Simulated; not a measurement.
# Lattice constants (Å) in related cells

A. CoSi2 (Fm-3m)
B. NiSi2 (Fm-3m)

Plane-wave PAW calculations with the program, its default PAW set. Each column's cells are at rest at that level. Cells are local rest points, mostly with their start's symmetry. Distinct lengths of the conventional cell; for sheets those of the run's cell.

| system | PBE | r2SCAN (own geometry) |
|---|---|---|
| A | 5.360 | 5.315 |
| B | 5.444 | 5.384 |

With PBE the first length of B exceeds that of A by 0.084 Å. With r2SCAN (own geometry) the first length of B exceeds that of A by 0.069 Å.
